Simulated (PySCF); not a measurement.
Start geometry of [Mn(CN)4]2-, `N#[C-]->[Mn+2](<-[C-]#N)(<-[C-]#N)<-[C-]#N` [sextet] from GFN2-xTB (Å):
```
atom  x, y, z in Å
N1    -0.0538   -3.1374   -0.8405
C2    -0.0920   -1.9488   -0.5518
Mn3   -0.0592   -0.0027   -0.0343
C4    -1.7002    0.5884    0.6724
N5    -2.8516    0.8962    1.0551
C6     0.4910    1.1414   -1.6114
N7     0.8220    1.7704   -2.5294
C8     1.4275    0.2525    1.4253
N9     2.1761    0.3826    2.3386
```

**Question.** What comes out of this run: PySCF 2.14.0, PBE0-D3(BJ)/def2-SVP geometry optimisation, gas phase?

**Answer.** 
```
atom  x, y, z in Å
N1    -0.092   -3.225   -0.920
C2    -0.052   -2.101   -0.599
Mn3    0.028   -0.005   -0.004
C4    -1.932    0.614    0.727
N5    -2.985    0.948    1.112
C6     0.555    1.214   -1.733
N7     0.831    1.867   -2.663
C8     1.509    0.249    1.577
N9     2.298    0.381    2.430
```

The energy falls by 27.5 kcal/mol over 9 energy and gradient evaluations, the largest force component goes from 0.1870 to 3.4e-04 Eh/bohr, and the atoms move by 0.161 Å rms after alignment. The bond that changes most is Mn3–C4 (ends: manganese bonded to 4 C; carbon bonded to Mn and N), which lengthens by 0.299 Å. Bonds longer at the end by more than 0.005 Å: 5 of 8; shorter: 3. Among the angles that change most is Mn3–C4–N5, from 173.8° to 179.6°. The orientation of the end geometry is arbitrary; only internal coordinates are fixed.

The run used 143 basis functions and 67 SCF cycles in all.

Not checked by PBE0-D3(BJ)/def2-SVP frequencies. ⟨S²⟩ = 8.765 (exact for a sextet: 8.75). Whether so highly charged an anion holds all its electrons in the gas phase wasn't checked; a finite basis holds them in any case. The ion is multiply charged and computed without counter-ions or solvent. The geometry's basis has no diffuse functions, a weakness for an anion.

Timing: the PBE0-D3(BJ)/def2-SVP geometry optimisation behind this (9 atoms in its input) needed 3.9 min (wall time) on one thread of AMD EPYC 9R45, with a peak memory of 0.69 GiB. The host was shared, so the time is rough.
